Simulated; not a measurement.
Input file:

```yaml
crystal:
  periodic: [false, false, false]
  atoms:
    - {symbol: F, position_ang: [0.000000, -0.462650, 1.706368]}
    - {symbol: P, position_ang: [0.000000, 0.385133, 0.367425]}
    - {symbol: P, position_ang: [0.000000, -0.154977, -1.446144]}
    - {symbol: H, position_ang: [0.000000, 1.647710, 0.985897]}
basis:
  gaussian: {orbitals: cc-pVDZ}
hamiltonian: {xc: pbe}
correlation: {method: fic_mrcisd_q, electrons: outside_noble_gas, active_space: {window: {electrons: 2, orbitals: 2}}}
```

```sh
$ dft run in.yaml --threads 1 --pin off --events-out ev --progress --plain --max-ram 2393MiB
```

(1) One thing in this input was set wrong on purpose, beside settings that are merely unusual. What is the gravest fault, and what does the program do?

Results:

(1) Active space on a functional. How the run ends: refused.
```
Error: invalid value for `correlation.active_space`: it starts from restricted Hartree–Fock orbitals; set hamiltonian.xc: hf without magnetization.spin_polarized
```

Run time: the run behind this (4 atoms in its input) lasted 0.03 s of wall time on one thread of Arm Neoverse V1. The host was shared with other jobs. The program was a development build.
